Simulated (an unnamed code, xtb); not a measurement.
System: molecular chlorine, Cl₂, charge 0, multiplicity 1. SMILES: ClCl

Atoms: Cl1, Cl2. Bonds: Cl1-Cl2.

Optimised bond lengths (Å) and angles (degrees) at several levels: GFN-FF with xtb; GFN1-xTB with xtb; GFN2-xTB with xtb; PBE/def2-TZVP with the unnamed code; r2SCAN/def2-TZVP with the unnamed code; B3LYP-D3(BJ)/def2-TZVP with the unnamed code; PBE0/def2-TZVP with the unnamed code.

```csv
coordinate,GFN-FF,GFN1-xTB,GFN2-xTB,PBE/def2-TZVP,r2SCAN/def2-TZVP,B3LYP-D3(BJ)/def2-TZVP,PBE0/def2-TZVP
Cl1-Cl2,2.061,2.011,2.017,___,1.996,2.014,1.982
```

**Question.** Fill in the missing entries.

**Answer.** 
- Cl1-Cl2, PBE/def2-TZVP: 2.008
